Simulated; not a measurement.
```yaml
crystal:
  periodic: [false, false, false]
  atoms:
    - {symbol: C, position_ang: [-1.307781, 0.194268, 0.205205]}
    - {symbol: N, position_ang: [-0.231468, -0.208994, -0.367946]}
    - {symbol: C, position_ang: [0.726039, -1.228547, 0.647250]}
    - {symbol: C, position_ang: [0.337432, 0.800375, -1.066385]}
    - {symbol: F, position_ang: [1.217060, 1.347682, -0.410548]}
    - {symbol: H, position_ang: [-1.615093, 1.120204, -0.459696]}
    - {symbol: H, position_ang: [-2.186717, -0.618214, 0.912489]}
    - {symbol: H, position_ang: [-0.713534, 0.945179, 1.237420]}
    - {symbol: H, position_ang: [1.202486, -1.660250, -0.216063]}
    - {symbol: H, position_ang: [-0.159675, -1.992133, 1.054234]}
    - {symbol: H, position_ang: [0.874364, -0.658747, 1.575322]}
    - {symbol: H, position_ang: [1.448469, 0.093459, -1.872281]}
    - {symbol: H, position_ang: [-0.365534, 1.056907, -1.551221]}
basis:
  gaussian: {orbitals: def2-mTZVPP, point_charges: [{charge: 0.50, position_ang: [4.562, 0.347, -0.233]}]}
hamiltonian: {xc: {name: HSE06}}
accuracy: high
output: {forces: true}
```

```sh
$ dft run in.yaml --threads 4 --pin off --events-out ev --progress --plain --max-ram 10444MiB
```

Output, abridged:

```
Functional definition: HSE06
3288 factors; integrals over basis functions are off by at most 4.8e-9 eV
107 factors; integrals over basis functions are off by at most 2.3e-9 eV
mean field evaluation 1: about -7423.2740 eV, gradient 6.6e1 eV
mean field evaluation 2: about -7401.6897 eV, gradient 1.1e2 eV
mean field evaluation 4: about -7432.8225 eV, gradient 8.6e0 eV
mean field evaluation 8: about -7433.2789 eV, gradient 3.4e-1 eV
mean field evaluation 16: about -7433.2793 eV, gradient 1.4e-4 eV
mean field -7433.27926855 eV, -273.1679746614 hartree, gradient 4.1e-8 eV, S^2 0.000000; 0 other end points of the search recorded, 0 dependent functions left out
reference -7433.27927192 eV, -273.1679747856 hartree; 21, 21 occupied and 124, 124 virtual orbitals, 3288 factors
Total energy: -7433.27927192 eV, -273.1679747856 hartree
Atom 0 at    -1.307781     0.194268     0.205205 Å, force    -4.753954     4.715766     7.405195 eV/Å
Atom 1 at    -0.231468    -0.208994    -0.367946 Å, force     4.143291    -7.211494     0.183229 eV/Å
Atom 2 at     0.726039    -1.228547     0.647250 Å, force    -6.851311     0.556168    -1.441050 eV/Å
Atom 3 at     0.337432     0.800375    -1.066385 Å, force    10.589190   -12.422478     0.369304 eV/Å
Atom 4 at     1.217060     1.347682    -0.410548 Å, force     4.330650     6.709947     4.598835 eV/Å
Atom 5 at    -1.615093     1.120204    -0.459696 Å, force    -1.362236    -1.988897     1.708981 eV/Å
Atom 6 at    -2.186717    -0.618214     0.912489 Å, force     2.716388     2.532993    -2.984206 eV/Å
Atom 7 at    -0.713534     0.945179     1.237420 Å, force    -2.599948    -1.476811    -1.464714 eV/Å
Atom 8 at     1.202486    -1.660250    -0.216063 Å, force     1.662789    -0.356346     0.777577 eV/Å
Atom 9 at    -0.159675    -1.992133     1.054234 Å, force     2.344556     1.662021    -1.422384 eV/Å
Atom 10 at     0.874364    -0.658747     1.575322 Å, force     1.473425     0.075486    -0.696750 eV/Å
Atom 11 at     1.448469     0.093459    -1.872281 Å, force    -3.179097     1.192737     0.341834 eV/Å
Atom 12 at    -0.365534     1.056907    -1.551221 Å, force    -8.448136     5.987408    -7.352626 eV/Å
Dipole moment:    -0.309022    -0.164420     0.176633 e Å
```

It took 6.5 s on 4 threads of an Arm Neoverse V2 on a shared host, with 0.73 GiB of host memory at the peak.
